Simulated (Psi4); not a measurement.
# CCl3 (SMILES Cl[C](Cl)Cl): UHF/6-311+G(d,p)

What is the energy change on altering one bond length of CCl3 at UHF/6-311+G**? 

The calculation is run with Psi4 1.11.

### Step 1. The molecule

CCl3: 4 atoms, total charge 0, spin state doublet. As SMILES, `Cl[C](Cl)Cl`. Geometry: relaxed at GFN2-xTB.

Bond lengths: Cl1–C2 1.710 Å, C2–Cl3 1.710 Å, C2–Cl4 1.710 Å. Angles: Cl1–C2–Cl3 116.2°, Cl1–C2–Cl4 116.3°, Cl3–C2–Cl4 116.1°.

### Step 2. Energy and forces at UHF/6-311+G(d,p)

File input.dat:

```
memory 1.6 GB

molecule m {
  0 2
  Cl     0.904330    -0.610000     1.276270
  C      0.127080    -0.136620    -0.171570
  Cl    -1.468980    -0.709130    -0.392060
  Cl     0.437570     1.455750    -0.712630
  symmetry c1
}

set reference uhf
set puream true
set e_convergence 1e-09
set d_convergence 1e-08
set scf_type pk
set maxiter 200

e_tot, wfn = gradient('hf/6-311+G**', return_wfn=True)
oeprop(wfn, 'MULLIKEN_CHARGES', 'WIBERG_LOWDIN_INDICES', 'QUADRUPOLE')
```

Started as:

```sh
psi4 input.dat output.dat -n 1
```

output.dat (excerpt; [...] marks lines left out):

```text
[...]
  Running in c1 symmetry.
[...]
  Nuclear repulsion =  252.705601013224538
[...]
  Multiplicity = 2
[...]
  Nalpha       = 29
  Nbeta        = 28
[...]
    Number of basis functions: 112
[...]
   @UHF iter   1: -1416.27529303449978    4.20245e-02   2.64390e-03 ADIIS/DIIS
[...]
   @UHF iter  14: -1416.33560807303024   -4.77485e-12   4.60830e-09 DIIS
[...]
   @S^2 Observed:                7.655940076E-01
[...]
    Orbital Energies [Eh]
    ---------------------
    Alpha Occupied:
       1A   -104.879008     2A   -104.878983     3A   -104.878883
       4A    -11.434011     5A    -10.605776     6A    -10.605745
       7A    -10.605659     8A     -8.073875     9A     -8.073848
      10A     -8.073761    11A     -8.071451    12A     -8.071425
      13A     -8.071344    14A     -8.070565    15A     -8.070539
      16A     -8.070455    17A     -1.275183    18A     -1.139513
      19A     -1.139335    20A     -0.847390    21A     -0.655657
      22A     -0.655509    23A     -0.654950    24A     -0.516227
      25A     -0.516068    26A     -0.490368    27A     -0.490218
      28A     -0.464202    29A     -0.383156
    Alpha Virtual:
[...]
  @UHF Final Energy: -1416.33560807303024
   => Energetics <=
    Nuclear Repulsion Energy =            252.7056010132245376
    One-Electron Energy =               -2459.2442318787489057
    Two-Electron Energy =                 790.2030227924941528
    Total Energy =                      -1416.3356080730300164
  UHF NO Occupations:
  HONO-2 :   27  A 1.9978980
  HONO-1 :   28  A 1.9973428
[...]
  -Total Gradient:
     Atom            X                  Y                   Z
    ------   -----------------  -----------------  -----------------
       1       -0.003898232527     0.002537034133    -0.004198981381
       2        0.000805840385    -0.000780306118    -0.000914996601
       3        0.005304989595     0.003221288367     0.002066948845
       4       -0.002212597459    -0.004978016388     0.003047029138
[...]
 Multipole Moments:
 ------------------------------------------------------------------------------------
     Multipole            Electronic (a.u.)      Nuclear  (a.u.)        Total (a.u.)
 ------------------------------------------------------------------------------------
 L = 1.  Multiply by 2.5417464519 to convert [e a0] to [Debye]
 Dipole X            :         -0.0424432            0.0477646            0.0053214
 Dipole Y            :          0.0461991           -0.0513503           -0.0051512
 Dipole Z            :          0.0582244           -0.0644877           -0.0062633
 Magnitude           :                                                    0.0096995
 L = 2.  Multiply by 1.3450342976 to convert [e a0^2] to [Debye ang]
 Quadrupole XX       :       -224.6796743          192.4972771          -32.1823972
 Quadrupole XY       :        -68.0124466           68.1805790            0.1681324
[...]
  Mulliken Charges: (a.u.)
   Center  Symbol    Alpha    Beta     Spin     Total
       1    CL     8.40867  8.39566  0.01301  0.19566
       2     C     3.77351  2.81249  0.96101 -0.58600
       3    CL     8.40907  8.39606  0.01300  0.19487
       4    CL     8.40875  8.39578  0.01297  0.19547
   Total alpha = 29.00000, Total beta = 28.00000, Total charge =  0.00000
  Wiberg Bond Indices using Orthogonal Lowdin Orbitals:
  Total Bond Index:
  Irrep: 1 Size: 4 x 4
[...]
```

Run time: 14 s. Hardware: 1 thread of Intel Xeon Platinum 8488C (Sapphire Rapids), shared host; peak memory 0.49 GiB.

### Step 3. The distorted shape: the energy at UHF/6-311+G(d,p)

File calc.dat:

```
memory 1.6 GB

molecule {
  0 2
  Cl     0.857762    -0.848825     1.357419
  C      0.080512    -0.375445    -0.090421
  Cl    -1.515548    -0.947955    -0.310911
  Cl     0.437570     1.455750    -0.712630
  symmetry c1
  no_reorient
  no_com
}

set globals {
  basis         6-311+G**
  reference     uhf
  puream        true
  e_convergence 1e-09
  d_convergence 1e-08
  scf_type      pk
  maxiter       200
}

e_tot, wfn = energy("hf", return_wfn=True)
```

Started as:

```sh
psi4 calc.dat calc.out -n 1
```

calc.out (excerpt; [...] marks lines left out):

```text
[...]
  Running in c1 symmetry.
[...]
  Nuclear repulsion =  241.148996230121980
[...]
  Multiplicity = 2
[...]
  Nalpha       = 29
  Nbeta        = 28
[...]
    Number of basis functions: 112
[...]
   @UHF iter   1: -1416.23780831654949   -2.56034e-01   3.00235e-03 ADIIS/DIIS
[...]
   @UHF iter  18: -1416.31614294106907   -7.50333e-12   5.05356e-09 DIIS
[...]
   @S^2 Observed:                7.695015627E-01
[...]
    Orbital Energies [Eh]
    ---------------------
    Alpha Occupied:
       1A   -104.892873     2A   -104.892765     3A   -104.868057
       4A    -11.459645     5A    -10.618995     6A    -10.618897
       7A    -10.590719     8A     -8.087348     9A     -8.087249
      10A     -8.084540    11A     -8.084447    12A     -8.083691
      13A     -8.083595    14A     -8.058570    15A     -8.055640
      16A     -8.055503    17A     -1.258090    18A     -1.148861
      19A     -1.099066    20A     -0.855975    21A     -0.651794
      22A     -0.646054    23A     -0.626532    24A     -0.517082
      25A     -0.505669    26A     -0.494009    27A     -0.476123
      28A     -0.467486    29A     -0.400406
    Alpha Virtual:
[...]
  @UHF Final Energy: -1416.31614294106907
   => Energetics <=
    Nuclear Repulsion Energy =            241.1489962301219805
    One-Electron Energy =               -2436.0906004551279693
    Two-Electron Energy =                 778.6254612839369429
    Total Energy =                      -1416.3161429410688470
  UHF NO Occupations:
  HONO-2 :   27  A 1.9977442
  HONO-1 :   28  A 1.9957879
[...]
 Multipole Moments:
 ------------------------------------------------------------------------------------
     Multipole            Electronic (a.u.)      Nuclear  (a.u.)        Total (a.u.)
 ------------------------------------------------------------------------------------
 L = 1.  Multiply by 2.5417464519 to convert [e a0] to [Debye]
 Dipole X            :          6.0560362           -6.1616410           -0.1056048
 Dipole Y            :         14.8396175          -15.2126355           -0.3730180
 Dipole Z            :         -9.5266318            9.7007201            0.1740883
 Magnitude           :                                                    0.4249724
[...]
```

It took 7.2 s on 1 thread of Intel Xeon Platinum 8488C (Sapphire Rapids), shared host; peak memory 0.49 GiB.

### Step 4. What came out

Level: UHF/6-311+G**.

```
                                                          quantity           value
                                         first shape: total energy  -1416.33561 Eh
                                        first shape: dipole moment          0.02 D
                   first shape: HOMO energy (highest over α and β)       -10.43 eV
                    first shape: LUMO energy (lowest over α and β)         1.49 eV
                                                 first shape: ⟨S²⟩           0.766
                             first shape: largest force on an atom      0.336 eV/Å
                                     distorted shape: total energy  -1416.31614 Eh
                                    distorted shape: dipole moment          1.08 D
               distorted shape: HOMO energy (highest over α and β)       -10.90 eV
                distorted shape: LUMO energy (lowest over α and β)         1.16 eV
                                             distorted shape: ⟨S²⟩           0.770
energy change with the C2–Cl4 bond stretched from 1.710 to 1.967 Å        0.530 eV
```

**Reading.** With the C2–Cl4 bond stretched from 1.710 to 1.967 Å the energy rises by 0.53 eV (51.1 kJ/mol). The first shape isn't relaxed at this level, so the change isn't measured from a minimum. The largest force (first shape) is 0.34 eV/Å: the shape isn't a stationary point for this species at this level.
